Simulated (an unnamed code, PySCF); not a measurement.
Bond length: BP86/def2-SVP against CCSD(T) for 8 species with C–H bonds (Å; each level at its own relaxed geometries; PySCF for BP86/def2-SVP; the unnamed code for the rest; where no basis is named, def2-TZVP; correlated levels with the program's default frozen cores; DFT functionals carry a dispersion term only where D3 is named; B3LYP without a tag has the VWN-RPA local term).

```json
[
 {"species": "methanol, singlet", "quantity": "mean C–H bond", "BP86/def2-SVP": "1.116", "B3LYP/6-31G*": "1.099", "CCSD(T)": "1.095", "BP86/def2-SVP − CCSD(T)": "+0.021"},
 {"species": "CH(OH), singlet", "quantity": "mean C–H bond", "BP86/def2-SVP": "1.140", "B3LYP/6-31G*": "1.122", "CCSD(T)": "1.116", "BP86/def2-SVP − CCSD(T)": "+0.024"},
 {"species": "CH2S, singlet", "quantity": "mean C–H bond", "BP86/def2-SVP": "1.112", "B3LYP/6-31G*": "1.093", "CCSD(T)": "1.091", "BP86/def2-SVP − CCSD(T)": "+0.021"},
 {"species": "[CH3]+, singlet", "quantity": "mean C–H bond", "BP86/def2-SVP": "1.113", "B3LYP/6-31G*": "1.095", "CCSD(T)": "1.093", "BP86/def2-SVP − CCSD(T)": "+0.021"},
 {"species": "methane, singlet", "quantity": "mean C–H bond", "BP86/def2-SVP": "1.107", "B3LYP/6-31G*": "1.093", "CCSD(T)": "1.091", "BP86/def2-SVP − CCSD(T)": "+0.016"},
 {"species": "[CHO]+, singlet", "quantity": "mean C–H bond", "BP86/def2-SVP": "1.119", "B3LYP/6-31G*": "1.099", "CCSD(T)": "1.097", "BP86/def2-SVP − CCSD(T)": "+0.022"},
 {"species": "C2H2, singlet", "quantity": "mean C–H bond", "BP86/def2-SVP": "1.082", "B3LYP/6-31G*": "1.067", "CCSD(T)": "1.066", "BP86/def2-SVP − CCSD(T)": "+0.016"},
 {"species": "CH3F, singlet", "quantity": "mean C–H bond", "BP86/def2-SVP": "1.113", "B3LYP/6-31G*": "1.096", "CCSD(T)": "1.092", "BP86/def2-SVP − CCSD(T)": "+0.020"}
]
```

Over these rows BP86/def2-SVP lies above CCSD(T) in 8 and below it in 0. Mean signed difference +0.020 Å (median +0.021), mean absolute 0.020 Å. Range: +0.016 (methane, singlet) to +0.024 (CH(OH), singlet); nearest: methane, singlet; C2H2, singlet. Mean absolute difference of the other levels: B3LYP/6-31G* 0.003. Closest to frozen-core CCSD(T)/def2-TZVP on these rows: B3LYP/6-31G* (levels within 20 % of the best count alike).

CCSD(T) is a level with limits of its own, so these are differences from it and not errors. How the rows were picked: each rests on the lowest structure that CCSD(T) found for a species, here main-group singlets alone whose bonds of this kind lie within 0.06 Å of each other, and only if it has the bonds drawn (isomer and cluster sets apart). 11 such values of this class stand on points that pass the checks (modes over 15 cm⁻¹, clear bonding, no singlet with degenerate open orbitals and, where defined, T1 under 0.022 for singlets or 0.03 for open shells and <S²> within 0.1 of the pure value); d metals and atoms beyond krypton are not taken. For 9 of them BP86/def2-SVP reaches like points (same bonds, angles within 12°, torsions within 30°, angle sums at three-coordinate atoms within 8°) that pass too; the other 2 are left out, so the spread may be understated. These 8, one a species, are a random draw from those not tabulated elsewhere. Differences are taken before rounding.

CH(OH), singlet, CH2S, singlet: The log notes that the restricted HF determinant, a minimum among restricted ones, is lowered by spin polarisation, as is common in HF with low-lying triplets, stretched bonds or diradicals.
